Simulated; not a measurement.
# Nudged elastic band run: C3H6O2

The input (input.yaml):

```yaml
crystal:
  periodic: [false, false, false]
  atoms:
    - { symbol: O, position_ang: [-1.362775, 1.021004, 0.161443] }
    - { symbol: C, position_ang: [-0.032795, 0.528358, 0.194543] }
    - { symbol: C, position_ang: [0.071568, -0.809397, 0.922767] }
    - { symbol: O, position_ang: [0.868387, -1.383216, -0.190284] }
    - { symbol: C, position_ang: [0.49903, -0.225845, -1.039725] }
    - { symbol: H, position_ang: [-1.392566, 1.949692, -0.171691] }
    - { symbol: H, position_ang: [0.688526, 1.28204, 0.572519] }
    - { symbol: H, position_ang: [0.608685, -0.853193, 1.885611] }
    - { symbol: H, position_ang: [-0.928232, -1.279353, 1.010485] }
    - { symbol: H, position_ang: [1.370176, 0.180451, -1.583734] }
    - { symbol: H, position_ang: [-0.324603, -0.467742, -1.741433] }
magnetization:
  spin_polarized: true
basis:
  gaussian: { orbitals: "6-31G" }
hamiltonian:
  xc: lda
neb:
  order_check: false
  images: 7
  f_tol: 0.05
  max_iterations: 60
  final_atoms:
    - { symbol: O, position_ang: [-1.51484424, 0.90453969, -0.04502645] }
    - { symbol: C, position_ang: [-0.11550842, 0.65654624, 0.2779907] }
    - { symbol: C, position_ang: [0.11643728, -0.37504878, 1.34857202] }
    - { symbol: O, position_ang: [0.32668587, -1.50163793, -0.04176385] }
    - { symbol: C, position_ang: [0.54820811, -0.20335063, -0.78413097] }
    - { symbol: H, position_ang: [-1.6209618, 1.79083431, -0.48222091] }
    - { symbol: H, position_ang: [0.39987917, 1.62207408, 0.4758463] }
    - { symbol: H, position_ang: [1.1793909, -1.93918687, 0.20239612] }
    - { symbol: H, position_ang: [-0.8702732, -0.72426378, 1.74070738] }
    - { symbol: H, position_ang: [1.62571615, -0.02492526, -0.9402591] }
    - { symbol: H, position_ang: [-0.00932883, -0.26278206, -1.73161024] }
  initial_path:
    images:
      - { positions_ang: [[-1.362775, 1.021004, 0.161443], [-0.032795, 0.528358, 0.194543], [0.071568, -0.809397, 0.922767], [0.868387, -1.383216, -0.190284], [0.49903, -0.225845, -1.039725], [-1.392566, 1.949692, -0.171691], [0.688526, 1.28204, 0.572519], [0.608685, -0.853193, 1.885611], [-0.928232, -1.279353, 1.010485], [1.370176, 0.180451, -1.583734], [-0.324603, -0.467742, -1.741433]] }
      - { positions_ang: [[-1.37187093, 1.04895775, 0.14862221], [-0.05816029, 0.54787297, 0.21143358], [0.03729323, -0.78554851, 0.94636178], [0.86219653, -1.36247645, -0.1471111], [0.48625344, -0.22391324, -1.00905455], [-1.37604179, 1.94436654, -0.26214104], [0.66471423, 1.30412088, 0.59004268], [0.71218542, -0.97236479, 1.72405022], [-0.93929526, -1.26862033, 1.06093466], [1.36223835, 0.18923455, -1.52427054], [-0.31411192, -0.47883038, -1.71836691]] }
      - { positions_ang: [[-1.38096685, 1.07691151, 0.13580142], [-0.08352558, 0.56738795, 0.22832415], [0.00301845, -0.76170002, 0.96995657], [0.85600607, -1.3417369, -0.1039382], [0.47347687, -0.22198149, -0.9783841], [-1.35951758, 1.93904109, -0.35259108], [0.64090246, 1.32620175, 0.60756637], [0.81568583, -1.09153657, 1.56248945], [-0.95035852, -1.25788767, 1.11138433], [1.35430069, 0.1980181, -1.46480708], [-0.30362084, -0.48991875, -1.69530082]] }
      - { positions_ang: [[-1.39006278, 1.10486526, 0.12298062], [-0.10889086, 0.58690292, 0.24521473], [-0.03125632, -0.73785152, 0.99355135], [0.8498156, -1.32099735, -0.06076529], [0.46070031, -0.22004973, -0.94771365], [-1.34299337, 1.93371563, -0.44304113], [0.6170907, 1.34828263, 0.62509005], [0.91918625, -1.21070836, 1.40092867], [-0.96142179, -1.247155, 1.16183399], [1.34636304, 0.20680164, -1.40534362], [-0.29312977, -0.50100713, -1.67223473]] }
      - { positions_ang: [[-1.39915871, 1.13281901, 0.11015983], [-0.13425615, 0.60641789, 0.26210531], [-0.0655311, -0.71400303, 1.01714614], [0.84362514, -1.3002578, -0.01759239], [0.44792375, -0.21811797, -0.9170432], [-1.32646917, 1.92839017, -0.53349117], [0.59327893, 1.37036351, 0.64261373], [1.02268666, -1.32988014, 1.23936789], [-0.97248505, -1.23642234, 1.21228366], [1.33842538, 0.21558519, -1.34588016], [-0.28263869, -0.5120955, -1.64916864]] }
      - { positions_ang: [[-1.42808009, 1.07574918, 0.07136326], [-0.12956922, 0.61894998, 0.26607666], [-0.020039, -0.62926447, 1.10000261], [0.71439032, -1.35060283, -0.02363526], [0.47299484, -0.21442613, -0.88381515], [-1.40009233, 1.89400121, -0.5206736], [0.54492899, 1.43329115, 0.60092187], [1.06186272, -1.48220682, 0.98012495], [-0.94693208, -1.1083827, 1.34438959], [1.41024807, 0.15545758, -1.2444749], [-0.21431122, -0.44976714, -1.66977904]] }
      - { positions_ang: [[-1.45700147, 1.01867935, 0.03256669], [-0.12488228, 0.63148206, 0.27004801], [0.02545309, -0.54452591, 1.18285908], [0.5851555, -1.40094786, -0.02967812], [0.49806593, -0.2107343, -0.85058709], [-1.47371548, 1.85961224, -0.50785604], [0.49657905, 1.49621879, 0.55923002], [1.10103878, -1.6345335, 0.72088201], [-0.92137912, -0.98034306, 1.47649552], [1.48207076, 0.09532997, -1.14306963], [-0.14598376, -0.38743878, -1.69038944]] }
      - { positions_ang: [[-1.48592286, 0.96160952, -0.00622988], [-0.12019535, 0.64401415, 0.27401936], [0.07094519, -0.45978734, 1.26571555], [0.45592069, -1.4512929, -0.03572099], [0.52313702, -0.20704246, -0.81735903], [-1.54733864, 1.82522327, -0.49503847], [0.44822911, 1.55914644, 0.51753816], [1.14021484, -1.78686019, 0.46163906], [-0.89582616, -0.85230342, 1.60860145], [1.55389346, 0.03520235, -1.04166437], [-0.07765629, -0.32511042, -1.71099984]] }
      - { positions_ang: [[-1.51484424, 0.90453969, -0.04502645], [-0.11550842, 0.65654624, 0.2779907], [0.11643728, -0.37504878, 1.34857202], [0.32668587, -1.50163793, -0.04176385], [0.54820811, -0.20335063, -0.78413097], [-1.6209618, 1.79083431, -0.48222091], [0.39987917, 1.62207408, 0.4758463], [1.1793909, -1.93918687, 0.20239612], [-0.8702732, -0.72426378, 1.74070738], [1.62571615, -0.02492526, -0.9402591], [-0.00932883, -0.26278206, -1.73161024]] }
```

Command:

```bash
$ dft run input.yaml --threads 1 --pin off --max-ram 2048MiB --backend cpu --events-out ev --progress --plain --runs-dir out
```

Output, in part (warnings, iteration lines, the closing report on the highest movable image, with atoms numbered from 0):

```
NEB end point (image 0): max|allowed force component| = 1.986e-2 eV/Å (the criterion of neb.relax_end_points is 1.000e-2)
NEB end point (image 8): max|allowed force component| = 1.505e-2 eV/Å (the criterion of neb.relax_end_points is 1.000e-2)
NEB iter   1: max|band force component| = 5.561e0 eV/Å  barrier→ = 4.4976 eV  barrier← = 1.0951 eV  Δτ_max = 0.1986 Å  (253 SCF iters)
NEB iter   2: max|band force component| = 3.794e0 eV/Å  barrier→ = 3.8288 eV  barrier← = 0.4263 eV  Δτ_max = 0.1978 Å  (218 SCF iters)
NEB iter   3: max|band force component| = 2.446e0 eV/Å  barrier→ = 3.5186 eV  barrier← = 0.1161 eV  Δτ_max = 0.1969 Å  (217 SCF iters)
NEB iter   4: max|band force component| = 8.130e-1 eV/Å  barrier→ = 3.4549 eV  barrier← = 0.0524 eV  Δτ_max = 0.0737 Å  (210 SCF iters)
NEB iter   5: max|band force component| = 2.426e-1 eV/Å  barrier→ = 3.4367 eV  barrier← = 0.0342 eV  CI = image 6  Δτ_max = 0.0594 Å  (207 SCF iters)
NEB iter   6: max|band force component| = 2.320e-1 eV/Å  barrier→ = 3.4305 eV  barrier← = 0.0280 eV  CI = image 6  Δτ_max = 0.0379 Å  (207 SCF iters)
NEB iter   7: max|band force component| = 9.279e-2 eV/Å  barrier→ = 3.4275 eV  barrier← = 0.0250 eV  CI = image 6  Δτ_max = 0.0464 Å  (201 SCF iters)
NEB iter   8: max|band force component| = 1.209e-1 eV/Å  barrier→ = 3.4262 eV  barrier← = 0.0236 eV  CI = image 6  Δτ_max = 0.0214 Å  (199 SCF iters)
NEB iter   9: max|band force component| = 8.382e-2 eV/Å  barrier→ = 3.4252 eV  barrier← = 0.0227 eV  CI = image 6  Δτ_max = 0.0110 Å  (194 SCF iters)
NEB iter  10: max|band force component| = 7.296e-2 eV/Å  barrier→ = 3.4250 eV  barrier← = 0.0225 eV  CI = image 6  Δτ_max = 0.0231 Å  (183 SCF iters)
NEB iter  11: max|band force component| = 9.589e-2 eV/Å  barrier→ = 3.4246 eV  barrier← = 0.0221 eV  CI = image 6  Δτ_max = 0.0116 Å  (183 SCF iters)
NEB iter  12: max|band force component| = 3.908e-2 eV/Å  barrier→ = 3.4248 eV  barrier← = 0.0223 eV  CI = image 6  Δτ_max = 0.0000 Å  (377 SCF iters)
Total energy: -7236.06660124 eV, -265.9205428135 hartree
Atom 0 at    -1.477942     0.937680    -0.166369 Å, force     0.000846    -0.007004     0.000875 eV/Å
Atom 1 at    -0.120899     0.608343     0.248874 Å, force     0.009043     0.003017     0.014562 eV/Å
Atom 2 at     0.003255    -0.444567     1.315578 Å, force     0.002955     0.015913    -0.007674 eV/Å
Atom 3 at     0.482910    -1.578412    -0.115659 Å, force     0.035450    -0.026656     0.008815 eV/Å
Atom 4 at     0.559409    -0.242343    -0.811094 Å, force    -0.005948    -0.006193     0.002123 eV/Å
Atom 5 at    -1.579762     1.914324    -0.288813 Å, force     0.000219     0.003690    -0.000978 eV/Å
Atom 6 at     0.426404     1.540629     0.509449 Å, force    -0.000666     0.000848     0.002352 eV/Å
Atom 7 at     1.260002    -1.641026     0.523448 Å, force    -0.041154     0.020656    -0.020835 eV/Å
Atom 8 at    -1.010447    -0.826001     1.588108 Å, force    -0.000491    -0.003828    -0.000562 eV/Å
Atom 9 at     1.600807     0.007290    -1.079903 Å, force    -0.000961    -0.000364     0.002804 eV/Å
Atom 10 at    -0.078337    -0.333118    -1.703117 Å, force     0.000706    -0.000079    -0.001483 eV/Å
Dipole moment:     0.399545     0.418944    -0.379473 e Å
```

The forces met the threshold. Neighbouring images differ by up to 1.6 eV, so the band resolves the path poorly. A vibrational analysis at the climbing image gives 2 clearly imaginary modes (377i, 179i cm⁻¹): a point of higher order. A lower path may pass nearby, or the ends, which weren't checked, may share the extra mode. The orbitals were unrestricted but ended closed-shell. Limits of this set-up: no polarisation functions.

Final band (atoms are numbered from 1 in the order of the input):

```csv
image,path coordinate (Å),energy (kcal/mol),C3–H8 (Å),O4–H8 (Å)
0,0.00,0.0,1.10,2.16
1,0.49,0.3,1.10,2.15
2,0.98,1.0,1.11,2.15
3,1.48,4.8,1.10,2.04
4,1.97,34.5,1.12,1.66
5,2.46,72.5,1.38,1.23
6,2.95,79.0,1.91,1.01
7,3.29,78.6,2.14,0.99
8,3.63,78.5,2.21,0.99
```

The run took 4.7 min on 1 thread of AMD EPYC (Zen 3) (shared host), peak memory 0.14 GiB.
